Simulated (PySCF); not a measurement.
Gas-phase reaction: Al₂O₂ → 2 Al + O₂

Energies from PySCF (xtb for GFN2), thermal terms from the rigid-rotor harmonic-oscillator model, ideal gas at 1 bar. 'Table' is the NASA 1993 thermochemical table (part measured, part estimated). After a fit of one offset per element over all species, the range-separated, M06-2X, PBE0/def2-QZVP and CCSD(T)/def2-TZVPP enthalpies, where run, lie to one side of the table for Al₂O₂ (+36 kJ/mol): a fault of the table's entry, another state or a shared error of the levels is possible; this was not checked at source. † marks an energy on the PBE0/def2-TZVP geometry and frequencies; other levels use their own. 6-31G* has spherical d functions here. Open shells (unrestricted): Al (multiplicity 2), O₂ (multiplicity 3); the rest are closed-shell singlets. GFN2 has no spin-polarisation term. Spin-orbit splitting is ignored; it lowers the true energy and changes the entropy of Al. B3LYP is the form with VWN-RPA correlation. Strong static correlation: Al₂O₂. The table's entry may be an old estimate for Al₂O₂ (not checked at source).

```
level               ΔH°(298 K), kJ
------------------  --------------
table                       1054.0
B3LYP/6-31G*                 911.2
B3LYP/def2-TZVP†                 …
BLYP/def2-TZVP†              961.5
GFN2-xTB                         …
PBE0/def2-QZVP†                  …
PBE0/def2-SVP†               906.2
PBE0/def2-TZVP               945.6
ωB97X-V/def2-TZVP†               …
```

**Question.** Some entries are withheld; supply them.

**Answer.** 
- B3LYP/def2-TZVP†, ΔH°(298 K), kJ: 957.7
- GFN2-xTB, ΔH°(298 K), kJ: 1671.5
- PBE0/def2-QZVP†, ΔH°(298 K), kJ: 953.6
- ωB97X-V/def2-TZVP†, ΔH°(298 K), kJ: 933.0
